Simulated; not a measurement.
in.yaml

```yaml
crystal:
  periodic: [false, false, false]
  atoms:
    - {symbol: N, position_ang: [0.000000, 0.000000, 0.000000]}
    - {symbol: S, position_ang: [0.000000, 0.000000, 5.529000]}
basis:
  gaussian: {orbitals: def2-SVP}
total_charge: 1
magnetization: {spin_polarized: true, initial_magnetization: 2}
correlation: {method: ccsd, electrons: outside_noble_gas}
output: {forces: true}
```

```sh
$ dft run in.yaml --threads 1 --pin off --events-out ev --progress --plain --max-ram 2393MiB
```

Question: Roughly how long does this take on 1 thread of Arm Neoverse V1, shared host, and how much host memory?

Answer: 8.5 s wall and 0.16 GiB.

```
298 factors; integrals over basis functions are off by at most 2.6e-5 eV
mean field evaluation 1: about -12278.5077 eV, gradient 1.0e1 eV
mean field evaluation 2: about -12278.5496 eV, gradient 1.0e1 eV
mean field evaluation 4: about -12279.2774 eV, gradient 7.5e-1 eV
mean field evaluation 8: about -12279.2900 eV, gradient 5.4e-3 eV
mean field evaluation 16: about -12281.1442 eV, gradient 1.1e0 eV
mean field evaluation 32: about -12281.1658 eV, gradient 1.7e-5 eV
mean field evaluation 64: about -12279.2909 eV, gradient 2.1e-4 eV
mean field evaluation 96: about -12280.4382 eV, gradient 2.1e0 eV
mean field evaluation 128: about -12279.1182 eV, gradient 1.6e1 eV
mean field evaluation 160: about -12280.5626 eV, gradient 1.6e-5 eV
...
cycle   1  -4.84352716 eV  update   7.0e-8
cycle   2  -4.84352709 eV  change    7.7e-8 eV  update   5.3e-8
cycle   3  -4.84352693 eV  change    1.5e-7 eV  update   3.9e-8
cycle   4  -4.84352685 eV  change    8.0e-8 eV  update   1.5e-8
cycle   5  -4.84352684 eV  change    1.1e-8 eV  update   7.2e-9
cycle   6  -4.84352684 eV  change    6.4e-9 eV  update   4.0e-9
cycle   7  -4.84352683 eV  change    5.3e-9 eV  update   3.0e-9
cycle   8  -4.84352682 eV  change    1.2e-8 eV  update   2.5e-9
cycle   9  -4.84352681 eV  change    7.9e-9 eV  update   1.3e-9
cycle  10  -4.84352681 eV  change   9.2e-10 eV  update  4.4e-10
WARN: the results are in doubt because among natural orbitals full CI differs from the method by -0.589 eV
the calculation of the forces begins
Total energy: -12286.00927720 eV, -451.5025131809 hartree
Atom 0 at     0.000000     0.000000     0.000000 Å, force     0.000000    -0.000000     0.003929 eV/Å
Atom 1 at     0.000000     0.000000     5.529000 Å, force    -0.000000     0.000000    -0.003929 eV/Å
Dipole moment:    -0.000000    -0.000000     1.662083 e Å
In doubt: among natural orbitals full CI differs from the method by -0.589 eV
```

Forces (eV/Å):
```
N    0.000  0.000  0.004
S    0.000  0.000 -0.004
```
